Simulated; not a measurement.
Input file:

```yaml
crystal:
  periodic: [false, false, false]
  atoms:
    - {symbol: Si, position_ang: [0.000000, 0.059753, -0.083260]}
    - {symbol: H, position_ang: [0.000000, -0.989659, -0.687623]}
    - {symbol: H, position_ang: [0.439321, -0.337659, 1.503794]}
    - {symbol: H, position_ang: [-0.439321, -0.337659, 1.503794]}
basis:
  gaussian: {orbitals: cc-pVDZ}
total_charge: 1
magnetization: {spin_polarized: false, initial_magnetization: 2}
hamiltonian: {xc: pbe0}
correlation: {method: sc_nevpt2, electrons: valence, active_space: {window: {electrons: 4, orbitals: 4}}}
```

```sh
$ dft run in.yaml --threads 1 --pin off --events-out ev --progress --plain --max-ram 2393MiB
```

Question: One thing in this input was set wrong on purpose, beside settings that are merely unusual. What is the gravest fault, and what does the program do?

Answer: Active space on a functional. How the run ends: refused.
```
Error: invalid value for `correlation.active_space`: it starts from restricted Hartree–Fock orbitals; set hamiltonian.xc: hf without magnetization.spin_polarized
```

The calculation behind this (4 atoms in its input) lasted 0.03 s of wall time on one thread of AMD EPYC 7R43. The host was shared, so the time is rough. The program was a development build.
